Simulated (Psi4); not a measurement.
# One shape, several levels: BH (SMILES [BH])

We compute a comparison of 6 runs (B3LYP/6-31G*, wB97X/6-31+G*, LCCSD/6-31G**, MP2-F12/aug-cc-pVDZ, MP2-F12/cc-pVTZ-F12) of BH. 

The calculation is run with Psi4 1.11.

1 further run of the same task is left out (set aside as unsound or not needed).

## (1) The molecule

BH: 2 atoms, total charge 0, spin state singlet. As SMILES, `[BH]`. The bond length is the measured one.

Bond lengths: B1–H2 1.232 Å.

## (2) Energy and gradient at B3LYP/6-31G(d) (Cartesian functions) (run 1)

input.json reads:

```json
{
  "schema_name": "qcschema_input",
  "schema_version": 1,
  "molecule": {
    "schema_name": "qcschema_molecule",
    "schema_version": 2,
    "symbols": ["B", "H"],
    "geometry": [0.0, 0.0, 0.0, 0.0, 0.0, 2.32889848],
    "molecular_charge": 0,
    "molecular_multiplicity": 1,
    "fix_symmetry": "c1"
  },
  "driver": "gradient",
  "model": {
    "method": "b3lyp",
    "basis": "6-31G*"
  },
  "keywords": {
    "reference": "rks",
    "puream": false,
    "e_convergence": 1e-09,
    "d_convergence": 1e-08,
    "scf_type": "pk",
    "dft_radial_points": 99,
    "dft_spherical_points": 590
  }
}
```

On the command line:

```bash
$ psi4 --qcschema input.json -n 1 --memory 1600MB
```

stdout:

```text
[...]
  Running in c1 symmetry.
[...]
  Nuclear repulsion =    2.146937723107621
[...]
  Multiplicity = 1
[...]
  Nalpha       = 3
  Nbeta        = 3
[...]
    Number of basis functions: 17
[...]
   @RKS iter   1:   -25.28119703597013   -4.00684e-01   5.20338e-03 ADIIS/DIIS
[...]
   @RKS iter   7:   -25.28783575659667   -4.61853e-13   3.98666e-09 DIIS
[...]
  @RKS Final Energy:   -25.28783575659667
   => Energetics <=
    Nuclear Repulsion Energy =              2.1469377231076212
    One-Electron Energy =                 -37.2925370943837180
    Two-Electron Energy =                  13.3411190565335112
    DFT Exchange-Correlation Energy =      -3.4833554418540813
    Empirical Dispersion Energy =           0.0000000000000000
    VV10 Nonlocal Energy =                  0.0000000000000000
    Total Energy =                        -25.2878357565966674
[...]
 Multipole Moments:
 ------------------------------------------------------------------------------------
     Multipole            Electronic (a.u.)      Nuclear  (a.u.)        Total (a.u.)
 ------------------------------------------------------------------------------------
 L = 1.  Multiply by 2.5417464519 to convert [e a0] to [Debye]
 Dipole X            :         -0.0000000            0.0000000           -0.0000000
 Dipole Y            :          0.0000000            0.0000000            0.0000000
 Dipole Z            :         -0.6369596            1.1570103            0.5200507
 Magnitude           :                                                    0.5200507
[...]
  -Total Gradient:
     Atom            X                  Y                   Z
    ------   -----------------  -----------------  -----------------
       1       -0.000000000000     0.000000000000     0.004748882360
       2        0.000000000000    -0.000000000000    -0.004748874817
[...]
```

The result, in JSON:

```text
{
 "driver": "gradient",
 "model": {
  "method": "b3lyp",
  "basis": "6-31G*"
 },
 "success": true,
 "return_result": [-7.833903423521335e-15, 2.406708829764039e-14, 0.00474888236046446, 1.76453273658763e-16, -1.479769690364036e-16, -0.004748874816886656],
 "properties": {
  "calcinfo_nbasis": 17,
  "calcinfo_nmo": 17,
  "calcinfo_nalpha": 3,
  "calcinfo_nbeta": 3,
  "calcinfo_natom": 2,
  "nuclear_repulsion_energy": 2.146937723107621,
  "return_energy": -25.28783575659667,
  "return_gradient": [-7.833903423521335e-15, 2.406708829764039e-14, 0.00474888236046446, 1.76453273658763e-16, -1.479769690364036e-16, -0.004748874816886656],
  "scf_one_electron_energy": -37.29253709438372,
  "scf_two_electron_energy": 13.341119056533511,
  "scf_xc_energy": -3.4833554418540813,
  "scf_dipole_moment": [-2.3445540167346064e-15, 7.940532722795695e-15, 0.5200507266068166],
  "scf_total_energy": -25.28783575659667,
  "scf_total_gradient": [-7.833903423521335e-15, 2.406708829764039e-14, 0.00474888236046446, 1.76453273658763e-16, -1.479769690364036e-16, -0.004748874816886656],
  "scf_iterations": 7
 }
}
```

Run time: 3 s. Hardware: 1 thread of Intel Xeon Platinum 8488C (Sapphire Rapids), shared host; peak memory 0.27 GiB.

## (3) Energy and gradient at wB97X/6-31+G(d) (spherical functions) (run 2)

bh.xyz reads:

```xyz
2
BH
B      0.000000     0.000000     0.000000
H      0.000000     0.000000     1.232400
```

job.py reads:

```python
import psi4

psi4.set_memory(1600000000)
psi4.set_num_threads(1)
psi4.set_output_file('bh.out', False)

with open('bh.xyz') as f:
    atoms = ''.join(f.readlines()[2:])
geom = psi4.geometry('0 1\n' + atoms + 'symmetry c1')

options = {'reference': 'rks', 'puream': True, 'e_convergence': 1e-09, 'd_convergence': 1e-08, 'scf_type': 'pk', 'dft_radial_points': 99, 'dft_spherical_points': 590}
psi4.set_options(options)

result, w = psi4.gradient('wb97x/6-31+G*', molecule=geom, return_wfn=True)
psi4.oeprop(w, 'WIBERG_LOWDIN_INDICES', 'MAYER_INDICES', 'DIPOLE', title='WB97X')
print('gradient / Eh bohr^-1')
print(result.np.round(6))
print(f'energy = {w.energy():.10f} Eh')
```

On the command line:

```bash
$ python job.py
```

bh.out:

```text
[...]
  Running in c1 symmetry.
[...]
  Nuclear repulsion =    2.146937725860111
[...]
  Multiplicity = 1
[...]
  Nalpha       = 3
  Nbeta        = 3
[...]
    Number of basis functions: 20
[...]
   @RKS iter   1:   -25.27437386547447   -5.94882e-01   2.98107e-03 ADIIS/DIIS
[...]
   @RKS iter   8:   -25.27772404387721   -8.83560e-12   8.54028e-09 DIIS
[...]
  @RKS Final Energy:   -25.27772404387721
   => Energetics <=
    Nuclear Repulsion Energy =              2.1469377258601106
    One-Electron Energy =                 -37.2181840100604830
    Two-Electron Energy =                  12.6643238487900991
    DFT Exchange-Correlation Energy =      -2.8708016084669397
    Empirical Dispersion Energy =           0.0000000000000000
    VV10 Nonlocal Energy =                  0.0000000000000000
    Total Energy =                        -25.2777240438772139
[...]
  -Total Gradient:
     Atom            X                  Y                   Z
    ------   -----------------  -----------------  -----------------
       1       -0.000000000000     0.000000000000     0.002374022345
       2        0.000000000000     0.000000000000    -0.002378727432
[...]
 Multipole Moments:
 ------------------------------------------------------------------------------------
     Multipole            Electronic (a.u.)      Nuclear  (a.u.)        Total (a.u.)
 ------------------------------------------------------------------------------------
 L = 1.  Multiply by 2.5417464519 to convert [e a0] to [Debye]
 Dipole X            :         -0.0000000            0.0000000           -0.0000000
 Dipole Y            :          0.0000000            0.0000000            0.0000000
 Dipole Z            :         -0.4882046            1.1570103            0.6688057
 Magnitude           :                                                    0.6688057
[...]
```

On the terminal:

```text
gradient / Eh bohr^-1
[[-0.        0.        0.002374]
 [ 0.        0.       -0.002379]]
energy = -25.2777240439 Eh
```

It took 3.9 s on 1 thread of Intel Xeon Platinum 8488C (Sapphire Rapids), shared host; peak memory 0.28 GiB.

Runs 3 to 5 aren't shown in full; the table further down has their settings and results.

## (4) A single-point energy at MP2-F12/cc-pVTZ-F12 (sfX2C, density fitting, density fitting for correlation) (run 6)

run.py reads:

```python
import psi4

psi4.set_memory(1600000000)
psi4.set_num_threads(1)
psi4.core.set_output_file('run.log', False)

m = psi4.geometry("""
B      0.00000000     0.00000000     0.00000000
H      0.00000000     0.00000000     2.32889848
units bohr
symmetry c1
""")

psi4.set_options({
    'basis': 'cc-pVTZ-F12',
    'reference': 'rhf',
    'scf_type': 'df',
    'freeze_core': True,
    'relativistic': 'x2c',
})

e = psi4.energy("mp2-f12")
print('E =', round(e, 9))
```

On the command line:

```bash
$ python run.py
```

run.log:

```text
[...]
  Running in c1 symmetry.
[...]
  Nuclear repulsion =    2.146937723107621
[...]
  Multiplicity = 1
[...]
  Nalpha       = 3
  Nbeta        = 3
[...]
    Number of basis functions: 71
[...]
    WARNING: The X2C and Dirac Hamiltonians have substatially different eigenvalues!
             This is probably caused by the recontraction of the basis set.
[...]
   @DF-RHF iter   1:   -25.13248496738344   -6.67174e-01   1.02025e-03 ADIIS/DIIS
[...]
   @DF-RHF iter   8:   -25.13786109203156   -1.25304e-11   4.13628e-09 DIIS
[...]
  @DF-RHF Final Energy:   -25.13786109203156
   => Energetics <=
    Nuclear Repulsion Energy =              2.1469377231076212
    One-Electron Energy =                 -37.2004281844801596
    Two-Electron Energy =                   9.9156293693409836
    Total Energy =                        -25.1378610920315566
[...]
 Multipole Moments:
 ------------------------------------------------------------------------------------
     Multipole            Electronic (a.u.)      Nuclear  (a.u.)        Total (a.u.)
 ------------------------------------------------------------------------------------
 L = 1.  Multiply by 2.5417464519 to convert [e a0] to [Debye]
 Dipole X            :         -0.0000000            0.0000000           -0.0000000
 Dipole Y            :          0.0000000            0.0000000            0.0000000
 Dipole Z            :         -0.4721541            1.1570103            0.6848562
 Magnitude           :                                                    0.6848562
[...]
```

Standard output:

```text
E = -25.219810537
```

It took 4.2 s on 1 thread of Intel Xeon Platinum 8488C (Sapphire Rapids), shared host; peak memory 0.42 GiB.

## (5) The series

| run | level | Cartesian functions | properties | energy (Eh) | HOMO energy (eV) | LUMO energy (eV) | HOMO–LUMO gap (eV) | wall time |
| --- | --- | --- | --- | --- | --- | --- | --- | --- |
| 1 | B3LYP/6-31G* (Cartesian functions) | yes | – | -25.287836 | -6.07 | -2.03 | 4.04 | 3 s |
| 2 | wB97X/6-31+G* (spherical functions) | no | (wiberg, mayer, dipole) | -25.277724 | -9.02 | 0.02 | 9.04 | 3.9 s |
| 3 | LCCSD/6-31G** (Cartesian functions) | yes | – | -25.210985 | -9.17 | 2.24 | 11.41 | 3.3 s |
| 4 | MP2-F12/aug-cc-pVDZ (ZORA, density fitting, density fitting for correlation) | no | – | -25.219525 | -9.45 | 0.73 | 10.19 | 4.2 s |
| 5 | MP2-F12/cc-pVTZ-F12 (density fitting, density fitting for correlation) | no | – | -25.213289 | -9.48 | 0.66 | 10.14 | 4.2 s |
| 6 | MP2-F12/cc-pVTZ-F12 (sfX2C, density fitting, density fitting for correlation) | no | – | -25.219811 | -9.48 | 0.66 | 10.14 | 4.2 s |

## (6) Outcome

```
                                         quantity         value
                              run 6: total energy  -25.21981 Eh
       run 6: HOMO energy (Hartree–Fock orbitals)      -9.48 eV
       run 6: LUMO energy (Hartree–Fock orbitals)       0.66 eV
     run 6: HOMO–LUMO gap (Hartree–Fock orbitals)      10.14 eV
run 6: correlation energy (1 core orbital frozen)     -81.8 mEh
```

In words: Totals of different functionals can't be ranked against each other. All runs together took 23 s, the longest 4.2 s.
